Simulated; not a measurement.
**Ligand exchange: LiCl + H2S → LiSH + HCl**

Species: LiCl, singlet; H2S (hydrogen sulfide) `S`, singlet; LiSH `[Li][SH]`, singlet; HCl (hydrogen chloride), singlet. The partners trade Cl for SH: Li–Cl and H–SH bonds give way to Li–SH and H–Cl.

Shapes, held fixed at every level: PBE0-D4/def2-TZVP. Programs: an electronic-structure code. The zero-point and thermal change to 298 K, harmonic and unscaled (PBE0-D4/def2-TZVP), is -2.9 kJ/mol.

| level | kind | ΔH(298 K) (kJ/mol) | less CCSD(T)/def2-TZVPP | core time (sum over the molecules) |
| --- | --- | --- | --- | --- |
| HF/def2-TZVPP | Hartree–Fock | +92.7 | +12.8 | – |
| SPW92/def2-TZVPP | LDA | +77.0 | -2.9 | 2.2 s |
| B3LYP-D4/def2-TZVPP | global hybrid | +85.1 | +5.2 | 4.2 s |
| BHLYP-D4/def2-TZVPP | global hybrid | +88.6 | +8.7 | 2.6 min |
| PBE0-D4/def2-TZVPP | global hybrid | +81.1 | +1.2 | 3.4 s |
| wB97X-V/def2-TZVPP | range-separated hybrid | +84.9 | +5.0 | 7.9 s |
| CCSD(T)/def2-SVP | coupled cluster or CI | +87.0 | +7.1 | 1.8 s |
| CCSD(T)/def2-TZVPP | coupled cluster or CI | +79.9 | 0.0 | 4.9 s |

The highest level, CCSD(T)/def2-TZVPP, gives ΔH(298 K) = +79.9 kJ/mol; the levels span +77.0 to +92.7. The column of differences is taken from that level and isn't an error. No measured value is set beside it here. Correlated rows may include outer-core shells of Li, which these sets cover unevenly. Core time is wall time times threads, on shared x86 and Arm servers, and rough.

Time and hardware: 32 timed runs behind this (inputs of 2 to 3 atoms) needed 0.1 to 75 s of wall time each (median 0.48 s), on 2 threads of AMD EPYC 7R13 (where recorded). Among them: CCSD(T)/def2-SVP single point (4 runs), 0.1 to 0.5 s each; PBE0-D4/def2-TZVP vibrational analysis (4 runs), 1.5 to 5.5 s each. The times give a sense of scale, and aren't a controlled comparison. Some hosts were shared, and the program was a development build.
